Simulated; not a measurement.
Born–Oppenheimer molecular dynamics of BFH₃N (6 atoms, charge 0, multiplicity 1). It starts from a relaxed structure.

The calculation used RKS PBE/def2-mTZVP.

* ensemble: NVT, Langevin thermostat
* time step: 0.5 fs
* steps asked: 127
* set temperature: 500 K
* friction: 0.01 /fs
* seed: 380149

Frames 2.5 fs apart, positions in Å, forces in eV/Å.

Velocities at 20 fs (Å/ps):

```
B -5.57 0.54 6.08
H -13.74 -16.06 -27.10
F 1.48 1.70 0.80
N -5.00 -0.05 -1.69
H -3.42 11.50 14.95
H 9.83 17.72 -21.90
```

```xyz
6
Properties=species:S:1:pos:R:3:forces:R:3 time_fs=20 energy_less_start_eV=0.189 T=247
B -0.089 -0.009 0.019 -1.40 0.36 -1.09
H -0.186 -0.480 1.159 0.64 0.38 -0.70
F 1.019 0.517 -0.619 -0.65 -0.68 1.02
N -1.303 0.041 -0.762 0.90 0.41 -0.30
H -2.254 -0.174 -0.486 0.12 -0.29 0.53
H -1.332 0.450 -1.712 0.38 -0.18 0.54
6
Properties=species:S:1:pos:R:3:forces:R:3 time_fs=22.5 energy_less_start_eV=0.235 T=163
B -0.106 -0.005 0.031 -1.07 0.77 -2.62
H -0.206 -0.507 1.098 0.62 0.03 0.44
F 1.019 0.518 -0.617 -0.99 -0.80 1.26
N -1.314 0.043 -0.768 0.88 0.75 -0.68
H -2.264 -0.160 -0.439 0.51 -0.06 0.00
H -1.312 0.481 -1.740 0.05 -0.69 1.60
6
Properties=species:S:1:pos:R:3:forces:R:3 time_fs=25 energy_less_start_eV=0.173 T=296
B -0.135 0.006 0.029 -0.26 0.74 -2.85
H -0.198 -0.529 1.063 0.48 -0.09 0.85
F 1.012 0.516 -0.609 -1.17 -0.74 1.25
N -1.321 0.049 -0.777 0.75 -0.04 1.24
H -2.250 -0.161 -0.391 0.43 0.04 -0.37
H -1.298 0.463 -1.702 -0.22 0.09 -0.12
6
Properties=species:S:1:pos:R:3:forces:R:3 time_fs=27.5 energy_less_start_eV=0.153 T=292
B -0.165 0.018 0.013 1.00 0.11 -1.41
H -0.163 -0.555 1.065 0.22 0.32 0.15
F 1.003 0.511 -0.594 -1.16 -0.58 1.01
N -1.322 0.052 -0.781 0.55 -0.59 2.36
H -2.217 -0.157 -0.359 -0.31 -0.09 -0.30
H -1.303 0.440 -1.677 -0.31 0.83 -1.81
6
Properties=species:S:1:pos:R:3:forces:R:3 time_fs=30 energy_less_start_eV=0.135 T=310
B -0.190 0.032 -0.008 2.49 -0.56 0.34
H -0.124 -0.572 1.072 -0.12 0.70 -0.54
F 0.993 0.503 -0.577 -0.96 -0.32 0.66
N -1.319 0.052 -0.779 -0.81 0.38 -0.49
H -2.203 -0.158 -0.334 -0.36 -0.10 -0.37
H -1.338 0.466 -1.718 -0.24 -0.11 0.40
6
Properties=species:S:1:pos:R:3:forces:R:3 time_fs=32.5 energy_less_start_eV=0.187 T=235
B -0.199 0.043 -0.029 2.97 -0.85 1.35
H -0.078 -0.545 1.062 -0.43 0.65 -0.59
F 0.982 0.494 -0.560 -0.41 0.05 0.12
N -1.321 0.051 -0.779 -2.31 0.73 -1.75
H -2.213 -0.168 -0.317 0.24 0.04 -0.62
H -1.381 0.484 -1.744 -0.06 -0.61 1.49
6
Properties=species:S:1:pos:R:3:forces:R:3 time_fs=35 energy_less_start_eV=0.115 T=326
B -0.194 0.050 -0.043 1.75 -0.67 0.95
H -0.060 -0.475 1.023 -0.51 0.05 0.32
F 0.971 0.488 -0.542 0.50 0.49 -0.54
N -1.330 0.055 -0.789 -1.28 0.00 -0.02
H -2.204 -0.181 -0.342 -0.39 -0.16 -0.11
H -1.418 0.469 -1.698 -0.07 0.29 -0.60
6
Properties=species:S:1:pos:R:3:forces:R:3 time_fs=37.5 energy_less_start_eV=0.143 T=241
B -0.179 0.053 -0.051 -0.57 -0.55 0.25
H -0.076 -0.405 1.008 -0.45 -0.46 1.12
F 0.960 0.487 -0.526 1.69 0.93 -1.17
N -1.345 0.061 -0.799 0.03 -0.13 0.60
H -2.209 -0.206 -0.372 -0.69 -0.27 0.24
H -1.460 0.478 -1.693 -0.01 0.47 -1.04
6
Properties=species:S:1:pos:R:3:forces:R:3 time_fs=40 energy_less_start_eV=0.150 T=285
B -0.167 0.050 -0.056 -2.40 -0.77 0.82
H -0.116 -0.355 1.058 -0.36 -0.32 0.42
F 0.952 0.492 -0.514 2.46 1.12 -1.48
N -1.364 0.065 -0.804 -0.41 0.40 -0.62
H -2.250 -0.237 -0.386 0.37 0.09 -0.15
H -1.502 0.508 -1.743 0.33 -0.52 1.01
6
Properties=species:S:1:pos:R:3:forces:R:3 time_fs=42.5 energy_less_start_eV=0.147 T=362
B -0.169 0.038 -0.052 -2.90 -0.53 1.22
H -0.186 -0.317 1.130 -0.12 -0.10 -0.66
F 0.952 0.500 -0.508 1.97 0.78 -1.14
N -1.383 0.069 -0.813 -0.05 -0.04 0.20
H -2.277 -0.262 -0.415 0.69 0.18 -0.12
H -1.532 0.500 -1.740 0.41 -0.29 0.50
6
Properties=species:S:1:pos:R:3:forces:R:3 time_fs=45 energy_less_start_eV=0.150 T=306
B -0.187 0.023 -0.042 -2.25 0.23 0.88
H -0.274 -0.275 1.173 0.19 -0.12 -1.06
F 0.959 0.507 -0.502 0.62 0.10 -0.49
N -1.405 0.070 -0.816 1.75 -0.21 1.01
H -2.268 -0.285 -0.459 -0.55 -0.29 0.48
H -1.526 0.468 -1.725 0.24 0.28 -0.82
6
Properties=species:S:1:pos:R:3:forces:R:3 time_fs=47.5 energy_less_start_eV=0.123 T=329
B -0.214 0.010 -0.033 -1.16 1.06 -0.14
H -0.346 -0.240 1.149 0.34 -0.37 -0.35
F 0.965 0.514 -0.495 -0.58 -0.46 0.02
N -1.420 0.070 -0.814 1.12 -0.37 0.78
H -2.295 -0.323 -0.477 0.10 0.06 0.13
H -1.503 0.440 -1.749 0.18 0.08 -0.45
```

Of the whole run (64 fs, mean temperature of the second half 333 K): The mean temperature of the second half is 33 % below the set value. A run of 0.064 ps of so small a system gives no equilibrium averages.

Time of the run: 2.3 min on 1 thread of Arm Neoverse V2, with other jobs on the host, peak memory 0.1 GiB.
